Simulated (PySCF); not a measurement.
## Functional benchmark on one molecule

Molecule: SMILES CCCNC, C₄H₁₁N.

Geometry (Å), atoms numbered from 1 in this order:
```xyz
16

C     2.2486   -0.9326    0.0159
C     1.2492    0.1659   -0.3048
C    -0.1759   -0.1832    0.0905
N    -1.1035    0.8550   -0.2836
C    -2.4734    0.5792    0.0607
H     3.2724   -0.6402   -0.2614
H     2.0106   -1.8610   -0.5279
H     2.2523   -1.1733    1.0913
H     1.5456    1.0978    0.2110
H     1.2598    0.3992   -1.3823
H    -0.2054   -0.4250    1.1803
H    -0.4767   -1.1149   -0.4243
H    -0.8092    1.7415    0.1198
H    -2.8302   -0.3018   -0.4989
H    -2.6491    0.3677    1.1397
H    -3.1157    1.4258   -0.2259
```

Geometry PBE0-D3(BJ)/def2-SVP throughout; GIAO in PySCF 2.14.0 with density-fitted response routines, gas phase, one conformer, non-relativistic; equivalent atoms averaged; basis pcSseg-1.

Reference values (measured; solution, not stated per compound (mostly CDCl3 or CCl4); Pretsch, Buehlmann, Badertscher, Structure Determination of Organic Compounds, 4th ed. (2009)): δ(C3) = 54.0 ppm, δ(C2) = 23.2 ppm, δ(C1) = 12.5 ppm. Computed shifts are taken against TMS, calculated as an isolated molecule at each level.

**Question.** How do the functionals HF, LDA, PBE, BLYP, BP86, OPBE, KT2, KT3, B97-D, B3LYP, PBE0, mPW1PW91, WP04, B97-2, BHandHLYP, CAM-B3LYP, wB97X-D, LC-wPBE perform against the reference? Times are CPU seconds on shared hosts with different chips, so compare them loosely; the GGAs took longer than the global hybrids here, which isn't the general rule, and the cause wasn't traced.

**Answer.** 
```tsv
functional	kind	C3	C2	C1	mean abs. error C	core-s
HF	Hartree–Fock	50.9	25.1	13.7	2.1	7.8
LDA	LDA	62.7	28.5	12.0	4.8	20
PBE	GGA	60.8	29.3	13.8	4.7	26
BLYP	GGA	62.5	31.0	14.6	6.1	25
BP86	GGA	60.5	29.2	14.0	4.7	25
OPBE	GGA	56.2	27.7	14.2	2.8	26
KT2	GGA	59.7	28.9	13.7	4.2	27
KT3	GGA	58.3	29.4	14.6	4.2	26
B97-D	GGA	59.5	29.6	14.7	4.7	26
B3LYP	global hybrid	59.8	29.3	14.2	4.5	18
PBE0	global hybrid	57.5	27.6	13.6	3.0	19
mPW1PW91	global hybrid	57.1	27.5	13.8	2.9	18
WP04	global hybrid	57.2	29.3	15.6	4.1	8.3
B97-2	global hybrid	56.9	27.9	14.2	3.1	8.4
BHandHLYP	global hybrid	56.4	27.5	13.8	2.7	8.3
CAM-B3LYP	range-separated hybrid	58.3	28.0	13.5	3.4	11
wB97X-D	range-separated hybrid	56.7	27.1	13.7	2.6	10
LC-wPBE	range-separated hybrid	54.1	25.3	12.9	0.9	14
```

For $^{13}$C the closest is LC-wPBE (0.9 ppm) and the furthest BLYP (6.1 ppm). One molecule is a small sample, and vibrational and solvent effects are absent from the calculation.
